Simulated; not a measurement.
Results of PBEsol (PAW) for cubic perovskite CsSnBr3.

Numerical settings: plane-wave cutoff 520 eV, 6×6×6 k mesh, Fermi–Dirac smearing 0.01 eV, scalar-relativistic PAW data made under PBE.

Response to compression and expansion:

| V (Å³/atom) | P (GPa) | smallest gap on the k mesh (eV) |
|---|---|---|
| 36.025 | 1.55 | 0.000 |
| 36.792 | 0.96 | 0.000 |
| 37.558 | 0.47 | 0.102 |
| 38.325 | 0.00 | 0.218 |
| 39.091 | -0.42 | 0.327 |
| 39.858 | -0.80 | 0.430 |
| 40.624 | -1.14 | 0.527 |

Note: the relaxation could not lower the start's symmetry, so the cell can be a saddle point above a distorted one.

Spin–orbit coupling is not included; it can close a gap this small.
